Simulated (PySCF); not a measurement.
Diamond-structure Ge: correlation energy from several methods in one and the same small orbital space (PySCF; 2 atoms at the zone centre, 8 electrons in 58 orbitals, empty ones MP2 natural orbitals of a TZ basis, lattice constant set to 5.9409 Å). Its volume lies 16 % above that of the crystal's usual cell. It tests the methods against each other and lies far from the crystal's limit.

```json
[
 {"method": "MP2", "E_corr (eV per atom)": "-1.9430", "share of CCSDT(Q) (%)": "63.9", "difference (meV)": "1098"},
 {"method": "CCSD", "E_corr (eV per atom)": "-2.7740", "share of CCSDT(Q) (%)": "91.2", "difference (meV)": "267"},
 {"method": "CCSD(T)", "E_corr (eV per atom)": "-2.9334", "share of CCSDT(Q) (%)": "96.5", "difference (meV)": "108"},
 {"method": "CCSDT", "E_corr (eV per atom)": "-2.9903", "share of CCSDT(Q) (%)": "98.3", "difference (meV)": "51"},
 {"method": "CCSDT(Q)", "E_corr (eV per atom)": "-3.0413", "share of CCSDT(Q) (%)": "100.0", "difference (meV)": "0"}
]
```

MP2, (T) and (Q) use filled levels shifted down by the Madelung term, which in so small a cell (11.1 eV) is larger than the whole gap (10.6 eV), so these rows hang on it. So do all shares and differences, since they are taken against CCSDT(Q): with unshifted levels its correlation energy is -3.259 eV per atom, and that of CCSD(T) -3.067 eV.

CCSDT(Q) is the highest level reached here, not an exact value.
